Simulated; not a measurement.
Breaking the B1–F2 bond in BF (multiplicity 1 held). Energies count from the point at 1.265 Å.


Signs of static correlation in 6-31G, with CASSCF(10,8), from runs.

```csv
R (Å),T1 of restricted CCSD,⟨S²⟩ of UHF,largest double amplitude of restricted CCSD,weight of the CASSCF reference in MRCISD,CASSCF natural occupations
1.012,0.013,0.000,0.110,0.971,2.00 2.00 1.99 1.98 1.98 0.02 0.02 0.01
1.138,0.015,0.000,0.122,0.969,2.00 2.00 1.98 1.98 1.98 0.02 0.02 0.02
1.265,0.018,0.000,0.130,0.967,2.00 2.00 1.98 1.98 1.98 0.02 0.02 0.02
1.391,0.021,0.000,0.134,0.964,2.00 2.00 1.98 1.98 1.98 0.02 0.02 0.02
1.518,0.024,0.012,0.133,0.962,2.00 2.00 1.98 1.98 1.97 0.03 0.02 0.02
1.708,0.029,0.041,0.119,0.957,2.00 2.00 1.98 1.98 1.97 0.03 0.02 0.02
1.897,0.033,0.034,0.104,0.951,2.00 2.00 1.98 1.98 1.96 0.04 0.02 0.02
2.214,0.041,___,0.149,0.939,2.00 2.00 1.98 1.98 1.94 0.06 0.02 0.02
2.530,___,0.832,0.208,0.928,2.00 2.00 1.99 1.99 1.86 0.14 0.01 0.01
2.909,0.093,0.950,0.347,0.930,2.00 2.00 1.99 1.99 1.65 0.36 0.01 0.01
3.415,0.183,0.991,0.759,0.938,2.00 2.00 1.99 1.99 1.31 0.69 0.01 0.01
4.048,0.289,1.000,1.493,0.939,2.00 2.00 1.99 1.99 1.10 0.90 0.01 0.01
5.060,0.328,1.001,1.919,0.939,2.00 2.00 1.99 1.99 1.01 0.99 0.01 0.01
```

Question: Some entries are withheld; supply them.

Answer: 
- 2.214, ⟨S²⟩ of UHF: 0.481
- 2.530, T1 of restricted CCSD: 0.055

Doubts at one or more of the structures used: a restricted determinant that unrestricted orbitals would lower (R-CCSD(T)/6-31G); T1 above 0.05 (R-CCSD(T)/6-31G, U-CCSD(T)/6-31G); other coupled-cluster roots lie near (R-CCSD(T)/6-31G); a spin-contaminated determinant (U-CCSD(T)/6-31G); the program's own flag: large difference (U-CCSD(T)/6-31G); the program's own flag: other amplitudes (U-CCSD(T)/6-31G).
